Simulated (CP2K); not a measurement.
# CH4ClSi (SMILES [CH2][SiH2]Cl): UHF-D4/ccGRB-D (core potential, ngrids 4)

Aim: the energy change on altering one bond length of CH4ClSi at UHF-D4/ccGRB-D (core potential, ngrids 4), from 2 runs. 

The calculation is run with CP2K 2026.2.

2 further runs of the same task are left out: 1 that didn't finish, 1 set aside as unsound or not needed.

**1. The system as given**

CH4ClSi has 7 atoms, charge 0, and is taken as a doublet. SMILES: `[CH2][SiH2]Cl`. Geometry: relaxed at PBE0-D4/def2-TZVP. This is one conformer, not always the lowest.

Bond lengths: C1–Si2 1.832 Å, Si2–Cl3 2.067 Å, C1–H4 1.085 Å, C1–H5 1.085 Å, Si2–H6 1.482 Å, Si2–H7 1.481 Å. Angles: C1–Si2–Cl3 110.1°, C1–Si2–H6 111.0°, C1–Si2–H7 111.0°, Cl3–Si2–H6 106.8°, Cl3–Si2–H7 106.9°, Si2–C1–H4 122.4°, Si2–C1–H5 122.3°, H6–Si2–H7 110.8°, H4–C1–H5 115.1°.

**2. The energy at UHF-D4/ccGRB-D (core potential, ngrids 4)**

Input file mol.inp:

```
&GLOBAL
  PROJECT mol
  RUN_TYPE ENERGY
  PRINT_LEVEL MEDIUM
&END GLOBAL

&FORCE_EVAL
  METHOD Quickstep
  &DFT
    BASIS_SET_FILE_NAME BASIS_ccGRB_UZH
    POTENTIAL_FILE_NAME POTENTIAL_UZH
    MULTIPLICITY 2
    UKS T
    &QS
      METHOD GAPW
      EPS_DEFAULT 1.0E-10
    &END QS
    &MGRID
      CUTOFF 320
      REL_CUTOFF 50
      NGRIDS 4
    &END MGRID
    &POISSON
      PERIODIC NONE
      POISSON_SOLVER WAVELET
    &END POISSON
    &SCF
      SCF_GUESS ATOMIC
      EPS_SCF 5.0E-07
      MAX_SCF 50
      &OT
        MINIMIZER CG
        PRECONDITIONER FULL_ALL
      &END OT
      &OUTER_SCF
        EPS_SCF 5.0E-07
        MAX_SCF 10
      &END OUTER_SCF
    &END SCF
    &XC
      &XC_FUNCTIONAL NONE
      &END XC_FUNCTIONAL
      &HF
        FRACTION 1
        &SCREENING
          EPS_SCHWARZ 1.0E-09
        &END SCREENING
        &MEMORY
          MAX_MEMORY 1050
        &END MEMORY
      &END HF
      &VDW_POTENTIAL
        POTENTIAL_TYPE PAIR_POTENTIAL
        &PAIR_POTENTIAL
          TYPE DFTD4
          REFERENCE_FUNCTIONAL HF
        &END PAIR_POTENTIAL
      &END VDW_POTENTIAL
    &END XC
    &PRINT
      &MOMENTS
        PERIODIC F
        REFERENCE COM
        MAX_MOMENT 1
      &END MOMENTS
      &MO_CUBES
        NLUMO 1
        NHOMO -1
        WRITE_CUBE F
      &END MO_CUBES
      &HIRSHFELD OFF
      &END HIRSHFELD
    &END PRINT
  &END DFT
  &SUBSYS
    &CELL
      ABC 10.5 10.5 10.5
      PERIODIC NONE
    &END CELL
    &COORD
      C     -0.956100     0.088100    -0.602700
      Si     0.657000     0.049300     0.264700
      Cl     0.631500    -1.390200     1.747300
      H     -1.161100    -0.521500    -1.476700
      H     -1.796100     0.671900    -0.240300
      H      0.934800     1.344000     0.929100
      H      1.751200    -0.309700    -0.667000
    &END COORD
    &TOPOLOGY
      &CENTER_COORDINATES
      &END CENTER_COORDINATES
    &END TOPOLOGY
    &KIND C
      BASIS_SET ccGRB-D-q4
      POTENTIAL GTH-PBE0-q4
    &END KIND
    &KIND Si
      BASIS_SET ccGRB-D-q4
      POTENTIAL GTH-PBE0-q4
    &END KIND
    &KIND Cl
      BASIS_SET ccGRB-D-q7
      POTENTIAL GTH-PBE0-q7
    &END KIND
    &KIND H
      BASIS_SET ccGRB-D-q1
      POTENTIAL GTH-PBE0-q1
    &END KIND
  &END SUBSYS
&END FORCE_EVAL
```

Started as:

```sh
$ OMP_NUM_THREADS=1 cp2k.psmp -i mol.inp > mol.out 2>&1
```

The log of the run:

```text
CP2K| version string:                                       CP2K version 2026.2
[...]
 GLOBAL| Method name                                                        CP2K
[...]
 GLOBAL| Run type                                                         ENERGY
[...]
 DFT| Spin unrestricted (spin-polarized) Kohn-Sham calculation               UKS
 DFT| Multiplicity                                                             2
[...]
 DFT| Charge                                                                   0
[...]
 QS| Method:                                                                GAPW
[...]
 QS| Density cutoff [a.u.]:                                                160.0
[...]
 QS| Relative density cutoff [a.u.]:                                        25.0
[...]
                             - Atoms:                                          7
[...]
                             - Spherical basis functions:                     59
[...]
 Number of electrons:                                                         10
[...]
     1 OT CG       0.15E+00    2.1     0.09518330       -23.9777156840 -2.40E+01
[...]
    49 OT CG       0.20E+00    0.9     0.00000035       -26.3813712784 -3.92E-11
  *** SCF run converged in    49 steps ***
[...]
  Overlap energy of the core charge distribution:               0.00000083778410
  Self energy of the core charge distribution:                -62.48705043866759
  Core Hamiltonian energy:                                     15.89428989136767
  Hartree energy:                                              32.62645441055007
  Exchange-correlation energy:                                  0.00000000000000
  Hartree-Fock Exchange energy:                                -6.72518009227198
  Dispersion energy:                                           -0.01706306475163
[...]
                     Mulliken Population Analysis
 #  Atom  Element  Kind  Atomic population (alpha,beta) Net charge  Spin moment
       1     C        1         2.644140     1.537069    -0.181209     1.107071
       2     Si       2         1.787999     1.800936     0.411066    -0.012937
       3     Cl       3         3.622271     3.601089    -0.223360     0.021182
       4     H        4         0.430300     0.488109     0.081591    -0.057809
       5     H        4         0.430435     0.488077     0.081488    -0.057641
       6     H        4         0.542711     0.541897    -0.084608     0.000813
       7     H        4         0.542144     0.542823    -0.084967    -0.000679
 # Total charge and spin       10.000000     9.000000     0.000000     1.000000
[...]
  Dipole moment [Debye]
    X= -0.6646207E+00 Y=  0.1235241E+01 Z= -0.1628351E+01  Total=      2.1492016
[...]
 WARNING : did not converge in ot_eigensolver
 number of iterations          299  exceeded maximum
 current gradient / target gradient   5.9908994720687760E-005  /    1.0000000000000001E-005
[...]
 HOMO - LUMO gap [eV] :   13.738997
 ENERGY| Total FORCE_EVAL ( QS ) energy [hartree]            -26.381371278383131
[...]
```

It took 81 s on 1 thread of Arm Neoverse V1, shared host; peak memory 0.75 GiB.

**3. The distorted shape**

Input file qs.inp:

```
&FORCE_EVAL
  METHOD QUICKSTEP
  &DFT
    BASIS_SET_FILE_NAME BASIS_ccGRB_UZH
    POTENTIAL_FILE_NAME POTENTIAL_UZH
    MULTIPLICITY 2
    UKS T
    ! Quickstep
    &QS
      METHOD GAPW
      EPS_DEFAULT 1.0E-10
    &END QS
    &MGRID
      CUTOFF 320
      REL_CUTOFF 50
      NGRIDS 4
    &END MGRID
    ! no periodic images
    &POISSON
      PERIODIC NONE
      POISSON_SOLVER WAVELET
    &END POISSON
    &SCF
      SCF_GUESS ATOMIC
      EPS_SCF 5.0E-07
      MAX_SCF 50
      &OT
        MINIMIZER CG
        PRECONDITIONER FULL_ALL
      &END OT
      &OUTER_SCF
        EPS_SCF 5.0E-07
        MAX_SCF 10
      &END OUTER_SCF
    &END SCF
    &XC
      &XC_FUNCTIONAL NONE
      &END XC_FUNCTIONAL
      ! exact exchange
      &HF
        FRACTION 1
        &SCREENING
          EPS_SCHWARZ 1.0E-09
        &END SCREENING
        &MEMORY
          MAX_MEMORY 1050
        &END MEMORY
      &END HF
      &VDW_POTENTIAL
        POTENTIAL_TYPE PAIR_POTENTIAL
        &PAIR_POTENTIAL
          TYPE DFTD4
          REFERENCE_FUNCTIONAL HF
        &END PAIR_POTENTIAL
      &END VDW_POTENTIAL
    &END XC
    &PRINT
      &MOMENTS
        PERIODIC F
        REFERENCE COM
        MAX_MOMENT 1
      &END MOMENTS
      &MO_CUBES
        NLUMO 1
        NHOMO -1
        WRITE_CUBE F
      &END MO_CUBES
      &HIRSHFELD OFF
      &END HIRSHFELD
    &END PRINT
  &END DFT
  ! structure
  &SUBSYS
    &CELL
      ABC 10.5 10.5 10.5
      PERIODIC NONE
    &END CELL
    &COORD
      C     -0.983889    -0.041412    -0.669161
      Si     0.629211    -0.080212     0.198239
      Cl     0.603711    -1.519712     1.680839
      H     -1.188889    -0.651012    -1.543161
      H     -1.823889     0.542388    -0.306761
      H      0.934800     1.344000     0.929100
      H      1.723411    -0.439212    -0.733461
    &END COORD
    &TOPOLOGY
      &CENTER_COORDINATES
      &END CENTER_COORDINATES
    &END TOPOLOGY
    &KIND C
      BASIS_SET ccGRB-D-q4
      POTENTIAL GTH-PBE0-q4
    &END KIND
    &KIND Si
      BASIS_SET ccGRB-D-q4
      POTENTIAL GTH-PBE0-q4
    &END KIND
    &KIND Cl
      BASIS_SET ccGRB-D-q7
      POTENTIAL GTH-PBE0-q7
    &END KIND
    &KIND H
      BASIS_SET ccGRB-D-q1
      POTENTIAL GTH-PBE0-q1
    &END KIND
  &END SUBSYS
&END FORCE_EVAL
&GLOBAL
  PROJECT qs
  RUN_TYPE ENERGY
  PRINT_LEVEL MEDIUM
&END GLOBAL
```

Started as:

```sh
$ OMP_NUM_THREADS=1 cp2k.psmp -i qs.inp -o qs.out
```

The log of the run (excerpt; [...] marks lines left out):

```text
CP2K| version string:                                       CP2K version 2026.2
[...]
 GLOBAL| Method name                                                        CP2K
[...]
 GLOBAL| Run type                                                         ENERGY
[...]
 DFT| Spin unrestricted (spin-polarized) Kohn-Sham calculation               UKS
 DFT| Multiplicity                                                             2
[...]
 DFT| Charge                                                                   0
[...]
 QS| Method:                                                                GAPW
[...]
 QS| Density cutoff [a.u.]:                                                160.0
[...]
 QS| Relative density cutoff [a.u.]:                                        25.0
[...]
                             - Atoms:                                          7
[...]
                             - Spherical basis functions:                     59
[...]
 Number of electrons:                                                         10
[...]
     1 OT CG       0.15E+00    2.0     0.09911917       -23.9560790348 -2.40E+01
[...]
    47 OT CG       0.16E+00    0.9     0.00000044       -26.3747543494 -2.91E-11
  *** SCF run converged in    47 steps ***
[...]
  Overlap energy of the core charge distribution:               0.00000082342973
  Self energy of the core charge distribution:                -62.48705043866759
  Core Hamiltonian energy:                                     15.81290901459466
  Hartree energy:                                              32.67978443214288
  Exchange-correlation energy:                                  0.00000000000000
  Hartree-Fock Exchange energy:                                -6.69158636253505
  Dispersion energy:                                           -0.01710974698371
[...]
                     Mulliken Population Analysis
 #  Atom  Element  Kind  Atomic population (alpha,beta) Net charge  Spin moment
       1     C        1         2.642283     1.535285    -0.177567     1.106998
       2     Si       2         1.789030     1.802792     0.408178    -0.013762
       3     Cl       3         3.618892     3.598039    -0.216931     0.020853
[...]
  Dipole moment [Debye]
    X= -0.7227505E+00 Y=  0.9988233E+00 Z= -0.1721785E+01  Total=      2.1176781
[...]
 HOMO - LUMO gap [eV] :   13.531709
 ENERGY| Total FORCE_EVAL ( QS ) energy [hartree]            -26.374754349376694
[...]
```

Wall time 78 s (1 thread of Arm Neoverse V1, shared host); peak memory 0.75 GiB.

**4. Outcome**

Level: UHF-D4/ccGRB-D (core potential, ngrids 4).

| quantity | value |
| --- | --- |
| first shape: total energy | -26.38137 Eh |
| first shape: dipole moment | 2.15 D |
| first shape: HOMO energy (highest over α and β) | -11.00 eV |
| first shape: LUMO energy (lowest over α and β) | 1.73 eV |
| first shape: dispersion energy | -44.80 kJ/mol |
| first shape: ⟨S²⟩ | 0.760 |
| distorted shape: total energy | -26.37475 Eh |
| distorted shape: dipole moment | 2.12 D |
| distorted shape: HOMO energy (highest over α and β) | -11.04 eV |
| distorted shape: LUMO energy (lowest over α and β) | 1.68 eV |
| distorted shape: dispersion energy | -44.92 kJ/mol |
| distorted shape: ⟨S²⟩ | 0.760 |
| energy change with the Si2–H6 bond stretched from 1.482 to 1.630 Å | 0.180 eV |

In words: With the Si2–H6 bond stretched from 1.482 to 1.630 Å the energy rises by 0.18 eV (17.4 kJ/mol). The first shape isn't relaxed at this level, so the change isn't measured from a minimum.
